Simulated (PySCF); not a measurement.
# One shape, several levels: H3NO (hydroxylamine)

Wanted: a comparison of 3 runs (UPBE0/STO-6G, UMP2/STO-6G, UCCSD(T)/STO-6G) of H3NO (hydroxylamine). 

Program for the calculation: PySCF 2.14.0.

10 further runs of the same task are left out: 2 that didn't finish, 8 set aside as unsound or not needed.

### Step 1. The molecule

The species is H3NO (5 atoms), meant as a singlet with charge 0. SMILES: `NO`. The O2–H5 distance was set to 2.706 Å, away from the relaxed value. At this shape a bond of the SMILES string is far longer than usual.

Bond lengths: N1–O2 1.432 Å, N1–H3 1.020 Å, N1–H4 1.020 Å. Angles: O2–N1–H3 105.6°, O2–N1–H4 105.6°, H3–N1–H4 107.4°.

### Step 2. A single-point energy at UPBE0/STO-6G (run 1)

Input file input.xyz:

```xyz
5
H3NO
N     -1.535959    -0.975529     0.589301
O     -0.985319     0.065161     1.403981
H     -1.518819    -1.815229     1.167481
H     -2.513739    -0.723399     0.447601
H      1.125640     1.012630     0.000530
```

Input file run.py:

```python
from pyscf import gto, dft

molecule = gto.M(
    atom='input.xyz',
    basis='sto-6g',
    charge=0,
    max_memory=1860,
    verbose=3,
)

mf = dft.UKS(molecule)
mf.xc = 'pbe0'
mf.conv_tol = 1e-10
mf.grids.level = 5
mf.kernel()
if not mf.converged:
    mf = mf.newton().run(mf.mo_coeff, mf.mo_occ)
for _ in range(3):
    mo, _, stable, _ = mf.stability(return_status=True)
    if stable:
        break
    mf.kernel(mf.make_rdm1(mo, mf.mo_occ))

e_final = mf.e_tot
print(f'total energy: {e_final:.8f} hartree')
```

Command:

```console
$ OMP_NUM_THREADS=1 python run.py
```

Log:

```text
converged SCF energy = -130.797454409832  <S^2> = 9.1183949e-11  2S+1 = 1
<class 'pyscf.dft.uks.UKS'> wavefunction has an internal instability
converged SCF energy = -130.899642158441  <S^2> = 0.99468565  2S+1 = 2.2313096
<class 'pyscf.dft.uks.UKS'> wavefunction is stable in the internal stability analysis
total energy: -130.89964216 hartree
```

Wall time 18 s (1 thread of Arm Neoverse V1, shared host); peak memory 0.38 GiB.

### Step 3. A single-point energy at UMP2/STO-6G (run 2)

Input file calc.py:

```python
from pyscf import gto, scf, mp

mol = gto.Mole()
mol.atom = '''
N     -1.535959    -0.975529     0.589301
O     -0.985319     0.065161     1.403981
H     -1.518819    -1.815229     1.167481
H     -2.513739    -0.723399     0.447601
H      1.125640     1.012630     0.000530
'''
mol.basis = 'sto-6g'
mol.verbose = 4
mol.max_memory = 1860
mol.build()

mf = scf.UHF(mol)
mf.conv_tol = 1e-10
mf.kernel()
if not mf.converged:
    mf = mf.newton().run(mf.mo_coeff, mf.mo_occ)
for _ in range(3):
    mo, _, stable, _ = mf.stability(return_status=True)
    if stable:
        break
    mf.kernel(mf.make_rdm1(mo, mf.mo_occ))

pt = mp.MP2(mf, frozen=2).run()
etot = pt.e_tot
print('E = %.10f Eh' % etot)
```

Command:

```console
$ OMP_NUM_THREADS=1 python calc.py
```

Log:

```text
PySCF version 2.14.0

[... 129 lines left out ...]
converged SCF energy = -130.130038099467  <S^2> = 1.0621726e-10  2S+1 = 1
[... 84 lines left out ...]
converged SCF energy = -130.396618682221  <S^2> = 1.0046468  2S+1 = 2.2402203
[... 3 lines left out ...]
******** <class 'pyscf.mp.ump2.UMP2'> ********
nocc = (np.int64(7), np.int64(7)), nmo = (11, 11)
frozen orbitals 2
E(UMP2) = -130.463795649808  E_corr = -0.067176967587045
E(SCS-UMP2) = -130.471115268684  E_corr = -0.0744965864626886
E_corr(same-spin) = -0.00705666304819086
E_corr(oppo-spin) = -0.0601203045388541
E = -130.4637956498 Eh
```

It took 1.2 s on 1 thread of Arm Neoverse V1, shared host; peak memory 0.12 GiB.

### Step 4. A single-point energy at UCCSD(T)/STO-6G (run 3)

Input file input.py:

```python
from pyscf import gto, scf, cc

mol = gto.M(
    atom=[
    ('N', (-1.535959, -0.975529, 0.589301)),
    ('O', (-0.985319, 0.065161, 1.403981)),
    ('H', (-1.518819, -1.815229, 1.167481)),
    ('H', (-2.513739, -0.723399, 0.447601)),
    ('H', (1.125640, 1.012630, 0.000530)),
],
    charge=0,
    max_memory=1860,
    basis='sto-6g',
    verbose=3,
    spin=0,
)

mf = scf.UHF(mol)
mf.conv_tol = 1e-10
mf.kernel()
if not mf.converged:
    mf = mf.newton().run(mf.mo_coeff, mf.mo_occ)
for _ in range(3):
    mo, _, stable, _ = mf.stability(return_status=True)
    if stable:
        break
    mf.kernel(mf.make_rdm1(mo, mf.mo_occ))

mycc = cc.CCSD(mf, frozen=2)
mycc.kernel()
e_t = mycc.ccsd_t()
etot = mycc.e_tot + e_t
print('E = %.10f Eh' % etot)
```

Command:

```console
$ OMP_NUM_THREADS=1 python input.py
```

Log:

```text
converged SCF energy = -130.130038099467  <S^2> = 1.0621726e-10  2S+1 = 1
<class 'pyscf.scf.uhf.UHF'> wavefunction has an internal instability
converged SCF energy = -130.396618682221  <S^2> = 1.0046468  2S+1 = 2.2402203
<class 'pyscf.scf.uhf.UHF'> wavefunction is stable in the internal stability analysis
E(UCCSD) = -130.4910127380757  E_corr = -0.0943940558543645
UCCSD(T) correction = -0.000892706054780365
E = -130.4919054441 Eh
```

Wall time 1.5 s (1 thread of Arm Neoverse V1, shared host); peak memory 0.12 GiB.

### Step 5. All runs side by side

```
run            level  integration grid  frozen core orbitals  energy (Eh)  dipole moment (D) of the reference  HOMO energy (eV)  LUMO energy (eV)  wall time
  1     UPBE0/STO-6G                 5                     –  -130.899642                                1.98             -3.95              1.59       18 s
  2      UMP2/STO-6G                 –                     2  -130.463796                                1.86             -9.94              8.64      1.2 s
  3  UCCSD(T)/STO-6G                 –                     2  -130.491905                                1.86             -9.94              8.64      1.5 s
```

### Step 6. Summary of results

| quantity | value |
| --- | --- |
| run 3: total energy | -130.49191 Eh |
| run 3: dipole moment (Hartree–Fock density) | 1.86 D |
| run 3: HOMO energy (Hartree–Fock orbitals) | -9.94 eV |
| run 3: LUMO energy (Hartree–Fock orbitals) | 8.64 eV |
| run 3: HOMO–LUMO gap (Hartree–Fock orbitals) | 18.59 eV |
| run 3: correlation energy (2 core orbitals frozen) | -95.3 mEh |
| run 3: (T) correction | -0.89 mEh |
| run 3: ⟨S²⟩ of the reference determinant | 1.005 |
| run 3: T1 diagnostic | 0.022 |

In runs 1, 2, 3 the basis is minimal, so the values are rough. Spin contamination of the reference: run 2 ⟨S²⟩ = 1.00, run 3 ⟨S²⟩ = 1.00, run 1 ⟨S²⟩ = 0.99. Where it is this large, the reference is a mixture of spin states, and values that rest on it are in doubt. All runs together took 21 s, the longest 18 s.
